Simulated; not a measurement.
**Abstraction of H: C4H6 + CH3S2 → C4H5 + CH4S2**

Species: C4H6 (2-butyne) `CC#CC`, singlet; CH3S2 (methyldithio radical) `CS[S]`, doublet; C4H5 (but-2-yn-1-yl radical) `[CH2]C#CC`, doublet; CH4S2 (methyl hydrodisulfide) `CSS`, singlet. A radical takes H: the energy is the difference in strength between the C–H bond broken and the S–H bond made.

Shapes, held fixed at every level: PBE0-D4/def2-TZVP. Flexible molecules stand in one conformer, not always the lowest. Programs: an electronic-structure code. Electronic energies: no zero-point or thermal term.

```json
{"level": "HF/def2-SVP", "kind": "Hartree–Fock", "ΔE (kJ/mol)": "+65.0", "core time (sum over the molecules)": "–"}
{"level": "SPW92/def2-TZVPP", "kind": "LDA", "ΔE (kJ/mol)": "+95.8", "core time (sum over the molecules)": "12 s"}
{"level": "B3LYP-D4/def2-TZVPP", "kind": "global hybrid", "ΔE (kJ/mol)": "+89.8", "core time (sum over the molecules)": "40 s"}
{"level": "PBE0-D4/def2-TZVPP", "kind": "global hybrid", "ΔE (kJ/mol)": "+89.7", "core time (sum over the molecules)": "35 s"}
{"level": "r2SCAN0-D4/def2-TZVPP", "kind": "global hybrid", "ΔE (kJ/mol)": "+82.3", "core time (sum over the molecules)": "52 s"}
{"level": "wB97M-V/def2-TZVPP", "kind": "range-separated hybrid", "ΔE (kJ/mol)": "+92.2", "core time (sum over the molecules)": "68 s"}
{"level": "B2PLYP/def2-TZVPP", "kind": "double hybrid", "ΔE (kJ/mol)": "+99.5", "core time (sum over the molecules)": "36 s"}
```

B2PLYP/def2-TZVPP gives ΔE = +99.5 kJ/mol; the levels span +65.0 to +99.5. The median of the levels is +89.8. No measured value is set beside it here. Spin contamination: C4H5 (⟨S²⟩ up to 0.94). Open shells run unrestricted. B2PLYP/def2-TZVPP lies outside the range of all other levels here, so it shouldn't be taken on trust. Core time is wall time times threads, on shared x86 and Arm servers, and rough.

Time and hardware: 31 timed runs behind this (inputs of 6 to 10 atoms) needed 0.95 to 92 s of wall time each (median 3.6 s), on 2 threads (processor not recorded). Among them: PBE0-D4/def2-TZVPP single point (4 runs), 2.2 to 11 s each; B3LYP-D4/def2-TZVPP single point (4 runs), 2.5 to 11 s each; r2SCAN0-D4/def2-TZVPP single point (4 runs), 3.4 to 15 s each; wB97M-V/def2-TZVPP single point (4 runs), 6.5 to 12 s each; PBE0-D4/def2-TZVP vibrational analysis (3 runs), 38 to 92 s each. This isn't a like-for-like benchmark. The program was a development build.
